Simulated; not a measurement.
# One elementary step

Start structure (CHF3, singlet), relaxed at PBE0-D4/def2-TZVP:

```csv
atom,x (Å),y (Å),z (Å)
C1,0.2210,-0.4254,-0.4093
F2,-0.0566,-1.6780,-0.4408
F3,1.0400,-0.2111,-1.3738
H4,-0.4374,0.8398,0.8063
F5,-0.7669,1.4748,1.4176
```

The step: CF₂ + HF → CHF₃ ([F][CH]([F])[F]); bonds formed: C1–H4, C1–F5; bonds broken: H4–F5. Basis: def2-TZVPP and def2-QZVPP; cores frozen in the correlated methods. Extrapolation: Hartree–Fock as exp(−7.88 √X), correlation as X^−2.97. Energies below are by CCSD(T) at an estimated basis limit (MP2 extrapolated from triple and quadruple zeta, plus CCSD(T) − MP2 in triple zeta).

(1) What are the electronic barrier and the energy of the step, from the start structure to the end structure? (An estimate is asked for; the value comes from the calculation.)

The T1 diagnostic stays at or below 0.020.

Results:

(1) By the calculation: Barrier 103.1 kJ/mol; step energy -219.9 kJ/mol (downhill); reverse barrier, their difference, 323.0 kJ/mol. Barrier and step energy count from the start structure, the reverse barrier from the end structure.

The saddle point: One imaginary mode of 1226i cm⁻¹.
```tsv
pair	start (Å)	saddle (Å)	end (Å)
C1–H4	1.87	1.21	1.09
C1–F5	2.82	1.97	1.33
H4–F5	0.94	1.23	2.00
```

Zero-point energy (harmonic, PBE0-D4): ZPE is 52.1 kJ/mol at the start and 48.8 kJ/mol at the saddle, so the barrier goes from 103.1 to 99.7 kJ/mol.

Labels in which every atom is bracketed show which atoms are joined, not bond orders.

For scale, one of the runs: CCSD(T)/def2-TZVPP, 138 basis functions, launched by `dft run in.yaml --threads 2 --pin off --events-out ev --progress --plain --max-ram 4352MiB`. Time: 19 s of wall clock on 2 CPU threads; the host was shared. Peak host memory: 0.9 GiB.
